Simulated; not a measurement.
Pulling on the C1–O2 bond in CH4O (SMILES CO) (multiplicity 1 held, fragments rigid). Energies count from the point at 1.421 Å.
Geometry at that point (charge 0, multiplicity 1):
```xyz
6

C     -0.62976     0.15474     0.15037
O      0.67884    -0.24766    -0.22921
H     -0.79856     0.05002     1.22796
H     -1.32461    -0.50222    -0.37089
H     -0.84623     1.18810    -0.14287
H      1.31723     0.31692     0.21730
```

R- and RO- levels are restricted; in cc, def2 and unpolarised 6-31G sets they are followed outwards from rest. Unrestricted levels (U-) break spin symmetry where that is lower. Curves can end on different states.

The values were computed with Gaussian orbitals.

### Question
One of these levels gives 136.33 kcal/mol for the energy at R = 4.546 Å. Name it.
A. R-wB97X-V/cc-pVTZ
B. R-PBE/cc-pVTZ
C. U-r2SCAN/cc-pVTZ

### Answer
B, R-PBE/cc-pVTZ. The others give 100.20 (U-r2SCAN/cc-pVTZ), 187.80 (R-wB97X-V/cc-pVTZ)

Doubts at one or more of the structures used: a restricted determinant that unrestricted orbitals would lower (R-PBE/cc-pVTZ, R-wB97X-V/cc-pVTZ); a spin-contaminated determinant (U-r2SCAN/cc-pVTZ).
